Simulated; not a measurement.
## 1T (CdI2-type) ZrS2: smallest direct gap on the k points sampled by level of theory

No measured gap is used here.

```
level (code)                                 value (eV)  cell (Å³/atom)
-------------------------------------------  ----------  --------------
LDA+SOC                                   1.36           22.50
PBE                                        [?]           26.42
PBE-D3(BJ)                                1.41           21.81
rVV10                                     1.42           23.07
r²SCAN                                    1.79           22.50
dielectric-dependent PBEsol hybrid        1.91           21.81
HSE06+SOC                                  [?]           22.50
PBE0+SOC                                   [?]           22.50
Hartree–Fock                              8.77           22.50
```

Question: What belongs in the gaps?

Answer: 
- PBE, value (eV): 1.69
- HSE06+SOC, value (eV): 2.34
- PBE0+SOC, value (eV): 3.03

At these levels the smallest gap is indirect and lower: LDA+SOC 0.73, PBE 1.13, PBE-D3(BJ) 0.66, rVV10 0.82, r²SCAN 1.16, dielectric-dependent PBEsol hybrid 1.10, HSE06+SOC 1.64, PBE0+SOC 2.32, Hartree–Fock 7.71 eV. Computed values are for a static lattice. Levels without +SOC have no spin–orbit coupling; where heavier elements are present it shifts gaps, mostly down, and can invert bands.  PBE: for a layered or molecular solid the relaxed cell lies over 5 % above the published volume, where the minimum can be shallow. PBE: the cell comes from a level without a dispersion term, which matters for the spacing of layers, chains or molecules. Values are at the level's own relaxed cell; LDA+SOC at the measured cell (atoms relaxed with PBEsol); r²SCAN at the measured cell (atoms relaxed with PBEsol); dielectric-dependent PBEsol hybrid at the PBE-D3(BJ) cell; HSE06+SOC at the measured cell (atoms relaxed with PBEsol); PBE0+SOC at the measured cell (atoms relaxed with PBEsol); Hartree–Fock at the measured cell (atoms relaxed with PBEsol). Cutoffs and k meshes differ between the levels. The program's density-functional and Hartree–Fock values are scalar-relativistic unless marked +SOC, with PAW data made under PBE.
